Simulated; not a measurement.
We consider rock-salt ScN, described by RPBE (plane waves, PAW).

Settings: plane-wave cutoff 520 eV, 14×14×14 k mesh, Fermi–Dirac smearing 0.01 eV, scalar-relativistic PAW data made under PBE.

Cell (relaxed at this level):

ScN is modelled in the cubic space group Fm-3m (No. 225), the rock salt structure, Pearson symbol cF8. Cell: a = 4.5449 Å, b = 4.5449 Å, c = 4.5449 Å, α = 90.00°, β = 90.00°, γ = 90.00°. Sc on 4a sees 6 N at 2.272 Å (octahedral). N on 4b has 6 Sc at 2.272 Å (octahedral). (Neighbours: up to the widest gap in distance over summed covalent radii, below 1.35, at either atom; cation-cation and far metal-metal contacts left out.)
(The calculation used a cell of 2 atoms; values per cell refer to that cell.)

Question: Estimate the pressure derivative B′ of the bulk modulus, Γ–Γ gap, bulk modulus B0 and smallest direct gap on the k points sampled that the calculation returns.

Answer: 
* **pressure derivative B′ of the bulk modulus**: 4.1
* **Γ–Γ gap**: 2.43 eV
* **bulk modulus B0**: 187 GPa
* **smallest direct gap on the k points sampled**: 1.00 eV

Static lattice: no zero-point or thermal effects.
